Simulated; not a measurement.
Harmonic frequencies (cm⁻¹) at PBE0-D4/def2-TZVP from the program: 116, 236, 350, 480, 778, 821, 861, 929, 965, 1040, 1055, 1070, 1080, 1132, 1195, 1207, 1236, 1290, 1376, 1442, 1464, 1499, 1515, 3042, 3091, 3151, 3156, 3174, 3231, 3246.

Each molecule was computed in one conformer, which needn't be the lowest.

Question: Which molecule is it?
A. `FC1CCC1`
B. `C/C=C(/C)F`
C. `C=CCCF`
D. `FCC1CC1`

Answer: D.

Wall-clock times of runs on species here: PBE0-D4/def2-TZVP vibrational analysis (4 runs), 67 s to 2.2 min each. They ran on 4 threads of Intel Xeon 6975P-C (where recorded). Some shared hosts; development build.
